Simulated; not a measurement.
A nudged elastic band was laid between two geometries of H3OSSi (6 atoms, charge 0, multiplicity 2).

Level of theory: UKS revPBE-D4/def2-SVP.

```yaml
movable_images: 7
climbing_image: yes
spring: 5.0 eV/Å²
optimiser: quadratic models (default)
start_path: through a guess of the saddle point
force_threshold: 0.03 eV/Å
iteration_limit: 60
end_points: relaxed
```

Initial state:

```xyz
6
Properties=species:S:1:pos:R:3
O -0.523 -1.290 0.086
Si 0.258 0.195 0.183
S -0.871 1.904 -0.412
H -0.971 -1.462 -0.761
H 1.446 0.300 -0.754
H 0.703 0.289 1.611
```

Final state:

```xyz
6
Properties=species:S:1:pos:R:3
O -0.398 -1.340 -0.731
Si 0.697 -0.163 -0.195
S -0.174 1.682 0.571
H -0.990 -1.685 -0.037
H 1.413 0.269 -1.447
H -0.506 1.173 1.792
```

Which bonds break or form, and what moves?

Bonds broken: Si2–H6. Bonds formed: S3–H6.

Give the energies along the band, and the barrier.

The forces met the threshold. The highest image is number 4 of 0 to 8, 0.83 eV above the first end and 0.85 eV above the last; the last end lies 0.03 eV below the first. The profile has 2 maxima (images 1, 4) with wells between them (image 2): this band takes more than one step, which may be the mechanism or a detour left from its start path. A vibrational analysis at the climbing image gives one clearly imaginary mode, 1177i cm⁻¹: a first-order saddle point.

| image | path coordinate (Å) | energy (eV) | Si2–H6 (Å) | S3–H6 (Å) |
| --- | --- | --- | --- | --- |
| 0 | 0.00 | 0.00 | 1.50 | 3.03 |
| 1 | 0.54 | 0.03 | 1.51 | 2.94 |
| 2 | 1.09 | 0.00 | 1.52 | 2.86 |
| 3 | 1.63 | 0.23 | 1.55 | 2.28 |
| 4 | 2.18 | 0.83 | 1.70 | 1.65 |
| 5 | 2.60 | 0.39 | 2.05 | 1.39 |
| 6 | 3.02 | 0.04 | 2.47 | 1.36 |
| 7 | 3.44 | -0.01 | 2.66 | 1.36 |
| 8 | 3.86 | -0.03 | 2.68 | 1.36 |

What is the geometry of the highest image?


```xyz
6
Properties=species:S:1:pos:R:3:forces:R:3
O -0.303 -1.401 -0.548 0.00 0.01 0.00
Si 0.424 0.025 -0.038 0.01 0.00 0.01
S -0.714 1.784 0.198 0.00 -0.01 0.00
H -1.241 -1.481 -0.290 -0.01 0.00 0.00
H 1.756 0.060 -0.725 0.00 0.00 0.00
H 0.120 0.949 1.356 0.00 0.00 0.00
```

The band took 11 iterations and roughly 2.4 core-minutes.

Run time: 75 s on 2 threads of Intel(R) Xeon(R) Platinum 8488C (Sapphire Rapids) (shared host), peak memory 0.16 GiB.
